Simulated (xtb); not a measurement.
# BPNH5 (SMILES NBP): GFN2-xTB

We compute a geometry optimisation of BPNH5. 

The calculation is run with xtb 6.7.1 later snapshot.

3 further runs of the same task are left out: 3 set aside as unsound or not needed.

**1. Starting point**

BPNH5 has 8 atoms, charge 0, and is taken as a singlet. SMILES: `NBP`. The shape is that of a GFN2-xTB optimisation. This is one conformer, not always the lowest. The run starts from this shape.

Bond lengths: N1–B2 1.379 Å, B2–P3 1.910 Å, N1–H4 1.008 Å, N1–H5 1.007 Å, B2–H6 1.171 Å, P3–H7 1.385 Å, P3–H8 1.383 Å. Angles: N1–B2–P3 120.2°, N1–B2–H6 119.5°, P3–B2–H6 120.1°, B2–N1–H4 123.6°, B2–N1–H5 123.9°, B2–P3–H7 97.7°, B2–P3–H8 96.7°, H4–N1–H5 112.5°, H7–P3–H8 93.4°.

**2. A structure relaxation at GFN2-xTB**

The input, xcontrol:

```
$chrg 0
$spin 0
$end
```

The input, struc.tmol:

```
$coord
     -1.994927177984      1.197689520527     -0.763543840655  n
      0.530313842354      1.047796444321     -0.139858630484  b
      2.226305244683     -2.138999897725     -0.186421482194  p
     -3.064512164522     -0.317285016325     -1.199654835696  h
     -2.962240186657      2.831395549788     -0.883182401605  h
      1.660048811439      2.902222484939      0.289978473824  h
      0.253525656880     -3.601817993537      0.720099037050  h
      3.351485973808     -1.920982194727      2.162583679760  h
$end
```

Command:

```bash
$ xtb struc.tmol -o vtight --gfn2 --input xcontrol -P 1 | tee struc.out
```

What it wrote:

```text
* xtb version 6.7.1
[...]
          :  # basis functions                  23          :
[...]
          :  # electrons                        18          :
[...]
          :  Hamiltonian                  GFN2-xTB          :
[...]
          :  net charge                          0          :
          :  unpaired electrons                  0          :
[...]
   *** convergence criteria satisfied after 12 iterations ***
[...]
   *** GEOMETRY OPTIMIZATION CONVERGED AFTER 4 ITERATIONS ***
[...]
   *** convergence criteria satisfied after 3 iterations ***
[...]
         ::                     SUMMARY                     ::
         :::::::::::::::::::::::::::::::::::::::::::::::::::::
         :: total energy              -9.232131215307 Eh    ::
         :: gradient norm              0.000097749961 Eh/a0 ::
         :: HOMO-LUMO gap              4.345125318837 eV    ::
         ::.................................................::
         :: SCC energy                -9.333688415791 Eh    ::
         :: -> isotropic ES            0.031497745882 Eh    ::
         :: -> anisotropic ES          0.003300995302 Eh    ::
         :: -> anisotropic XC          0.004373959326 Eh    ::
         :: -> dispersion             -0.003384861374 Eh    ::
         :: repulsion energy           0.101557200484 Eh    ::
         :: add. restraining           0.000000000000 Eh    ::
         :: total charge              -0.000000000000 e     ::
         :::::::::::::::::::::::::::::::::::::::::::::::::::::
[...]
         9        2.0000           -0.3659377              -9.9577 (HOMO)
        10                         -0.2062573              -5.6125 (LUMO)
[...]
     #   Z          covCN         q      C6AA      α(0)
     1   7          2.582    -0.317    28.170     7.882
     2   5          2.731     0.265    17.457     6.998
     3  15          2.928    -0.244   171.629    23.538
     4   1          0.860     0.168     1.287     1.777
     5   1          0.860     0.165     1.306     1.790
     6   1          0.938    -0.107     5.807     3.767
     7   1          0.977     0.030     2.573     2.507
     8   1          0.977     0.040     2.440     2.441
[...]
     #   Z sym  total        # sym  WBO       # sym  WBO       # sym  WBO
 ---------------------------------------------------------------------------
     1   7      3.389 --     2      1.445     5      0.956     4      0.955
     2   5      3.444 --     1      1.445     3      0.996     6      0.959
     3  15      2.969 --     2      0.996     7      0.966     8      0.960
     4   1      0.972 --     1      0.955
     5   1      0.973 --     1      0.956
     6   1      0.989 --     2      0.959
     7   1      0.999 --     3      0.966
     8   1      0.998 --     3      0.960
 ---------------------------------------------------------------------------
[...]
molecular dipole:
                 x           y           z       tot (Debye)
 q only:       -0.807       0.336      -0.019
   full:       -1.172       0.468       0.140       3.227
molecular quadrupole (traceless):
[...]
          | TOTAL ENERGY               -9.232131215307 Eh   |
          | GRADIENT NORM               0.000097749961 Eh/α |
          | HOMO-LUMO GAP               4.345125318837 eV   |
           -------------------------------------------------
[...]
```

Standard error:

```text
normal termination of xtb
```

It took 0.034 s on 1 thread of Arm Neoverse V1, shared host.

The path in brief:

| step | energy from the first frame kept (eV) |
| --- | --- |
| 0 | 0.0000 |
| 1 | 0.0000 |
| 2 | 0.0000 |
| 3 | 0.0000 |

After the run. Bond lengths: N1–B2 1.379 Å, B2–P3 1.910 Å, N1–H4 1.008 Å, N1–H5 1.007 Å, B2–H6 1.172 Å, P3–H7 1.386 Å, P3–H8 1.383 Å. Angles: N1–B2–P3 120.2°, N1–B2–H6 119.5°, P3–B2–H6 120.1°, B2–N1–H4 123.6°, B2–N1–H5 123.8°, B2–P3–H7 97.7°, B2–P3–H8 96.7°, H4–N1–H5 112.5°, H7–P3–H8 93.4°.

**3. What came out**

Level: GFN2-xTB.

| quantity | value |
| --- | --- |
| total energy at the end | -9.23213 Eh |
| dipole moment | 3.23 D |
| HOMO energy | -9.96 eV |
| LUMO energy | -5.61 eV |
| HOMO–LUMO gap | 4.35 eV |
| dispersion energy | -8.89 kJ/mol |
| mean polarisability (D4 model) | 50.7 bohr³ |

What this shows: At the final geometry: Bond lengths: N1–B2 1.379 Å, B2–P3 1.910 Å, N1–H4 1.008 Å, N1–H5 1.007 Å, B2–H6 1.172 Å, P3–H7 1.386 Å, P3–H8 1.383 Å. Angles: N1–B2–P3 120.2°, N1–B2–H6 119.5°, P3–B2–H6 120.1°, B2–N1–H4 123.6°, B2–N1–H5 123.8°, B2–P3–H7 97.7°, B2–P3–H8 96.7°, H4–N1–H5 112.5°, H7–P3–H8 93.4°. The optimisation took 4 steps and changed the energy by -0.000 eV.
